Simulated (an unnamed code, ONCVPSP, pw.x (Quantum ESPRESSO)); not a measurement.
**What a changed setting does to a pw.x run (bcc Cm)**

Potential: optimised norm-conserving Vanderbilt (ONCV), ONCVPSP 4.0.1.1 (patched build), PBEsol; core [Xe] 4f14 5d10, reference 5f7 6s2 6p6 6d1.5 7s1.5; waves: 6s+7s: rc 2.25 bohr, ncon 3, nbas 6, qcut 6.3 1/bohr, 2 projectors; 6p: rc 2.85 bohr, ncon 5, nbas 9, qcut 5.6 1/bohr, 2 projectors, debl 2.9 Ha; 6d: rc 3.30 bohr, ncon 4, nbas 9, qcut 4.8 1/bohr, 1 projector; 5f: rc 1.70 bohr, ncon 3, nbas 7, qcut 8.7 1/bohr, 2 projectors, debl 3.7 Ha; local part: polynomial inside 1.65 bohr (lpopt 5, dvloc0 2 Ha); core correction: Teter function, fcfact 4.5, rcfact 1.75.

The reference run (k-mesh 12³, cutoffs 90/360 Ry, Fermi–Dirac 0.01 Ry, mixing_beta 0.4, conv_thr 1e-9, no spin) gives -16.11 GPa at 29.973 Å³/atom, where all-electron LAPW gives -15.73 GPa. This run, with its own iteration cap, changes nspin = 2 with starting_magnetization to -0.3.

```
&control
  calculation='scf', prefix='x', pseudo_dir='./', outdir='./tmp', tstress=.true., disk_io='none'
/
&system
  ibrav=0, nat=1, ntyp=1, ecutwfc=90, ecutrho=360, nbnd=17,
  occupations='smearing', smearing='fd', degauss=0.01, nspin=2, starting_magnetization(1)=-0.3
/
&electrons
  conv_thr=1e-09, mixing_beta=0.4, electron_maxstep=60
/
ATOMIC_SPECIES
Cm 1.0 Cm.UPF
CELL_PARAMETERS angstrom
  -1.95684641 1.95684641 1.95684641
  1.95684641 -1.95684641 1.95684641
  1.95684641 1.95684641 -1.95684641
ATOMIC_POSITIONS crystal
Cm 0.0000 0.0000 0.0000
K_POINTS automatic
12 12 12 0 0 0
```

```bash
pw.x < Cm.scf.in > Cm.scf.out
```

**Question.** How does the run end?

**Answer.** It converges in 11 iterations; the free energy moves by -3.34 eV/atom and the pressure by +13.51 GPa.

```
Message from routine setup:
     using ibrav=0 with symmetry is DISCOURAGED, use correct ibrav instead
     lattice parameter (alat)  =       6.4050  a.u.
     unit-cell volume          =     202.2678 (a.u.)^3
     number of electrons       =        18.00
     number of Kohn-Sham states=           17
     kinetic-energy cutoff     =      90.0000  Ry
     charge density cutoff     =     360.0000  Ry
     scf convergence threshold =      1.0E-09
     Exchange-correlation= PBESOL
     atomic species   magnetization
     number of k points=    72  Fermi-Dirac smearing, width (Ry)=  0.0100
     iteration #  1     ecut=    90.00 Ry     beta= 0.40
     total energy              =    -232.82926494 Ry
     estimated scf accuracy    <       0.12117382 Ry
     total magnetization       =    -6.62 Bohr mag/cell
     absolute magnetization    =     6.62 Bohr mag/cell
     iteration #  2     ecut=    90.00 Ry     beta= 0.40
     total energy              =    -232.85530918 Ry
     estimated scf accuracy    <       0.06908126 Ry
     total magnetization       =    -6.94 Bohr mag/cell
     absolute magnetization    =     6.94 Bohr mag/cell
     iteration #  3     ecut=    90.00 Ry     beta= 0.40
     total energy              =    -232.86535706 Ry
     estimated scf accuracy    <       0.03911570 Ry
     total magnetization       =    -6.69 Bohr mag/cell
     absolute magnetization    =     6.69 Bohr mag/cell
     iteration #  4     ecut=    90.00 Ry     beta= 0.40
     total energy              =    -232.87168051 Ry
     estimated scf accuracy    <       0.00030082 Ry
     total magnetization       =    -7.03 Bohr mag/cell
     absolute magnetization    =     7.03 Bohr mag/cell
     iteration #  5     ecut=    90.00 Ry     beta= 0.40
     total energy              =    -232.87178995 Ry
     estimated scf accuracy    <       0.00008537 Ry
     total magnetization       =    -7.05 Bohr mag/cell
     absolute magnetization    =     7.05 Bohr mag/cell
     iteration #  6     ecut=    90.00 Ry     beta= 0.40
     total energy              =    -232.87179323 Ry
     estimated scf accuracy    <       0.00001486 Ry
     total magnetization       =    -7.05 Bohr mag/cell
     absolute magnetization    =     7.05 Bohr mag/cell
     iteration #  7     ecut=    90.00 Ry     beta= 0.40
     total energy              =    -232.87179681 Ry
     estimated scf accuracy    <       0.00000042 Ry
     total magnetization       =    -7.04 Bohr mag/cell
     absolute magnetization    =     7.04 Bohr mag/cell
     iteration #  8     ecut=    90.00 Ry     beta= 0.40
     total energy              =    -232.87179699 Ry
     estimated scf accuracy    <       0.00000057 Ry
     total magnetization       =    -7.04 Bohr mag/cell
     absolute magnetization    =     7.04 Bohr mag/cell
     iteration #  9     ecut=    90.00 Ry     beta= 0.40
     total energy              =    -232.87179709 Ry
     estimated scf accuracy    <       0.00000004 Ry
     total magnetization       =    -7.04 Bohr mag/cell
     absolute magnetization    =     7.04 Bohr mag/cell
     iteration # 10     ecut=    90.00 Ry     beta= 0.40
     total energy              =    -232.87179712 Ry
     estimated scf accuracy    <       0.00000007 Ry
     total magnetization       =    -7.04 Bohr mag/cell
     absolute magnetization    =     7.04 Bohr mag/cell
     iteration # 11     ecut=    90.00 Ry     beta= 0.40
     the Fermi energy is    16.0313 ev
!    total energy              =    -232.87179713 Ry
     estimated scf accuracy    <          4.1E-10 Ry
     smearing contrib. (-TS)   =      -0.01089030 Ry
     The total energy is F=E-TS. E is the sum of the following terms:
     one-electron contribution =     -45.12712352 Ry
     hartree contribution      =      41.78156734 Ry
     xc contribution           =     -70.08561600 Ry
     ewald contribution        =    -159.42973464 Ry
     total magnetization       =    -7.04 Bohr mag/cell
     absolute magnetization    =     7.04 Bohr mag/cell
     convergence has been achieved in  11 iterations
          total   stress  (Ry/bohr**3)                   (kbar)     P=      -25.98
     Message from routine punch:
     Nothing written, as per user request (disk_io='none')
```

The run took about 65 s on one core of a shared host (Intel(R) Xeon(R) 6975P-C, 192 threads, 756 GiB, load 90).

The version of Quantum ESPRESSO was 7.5.
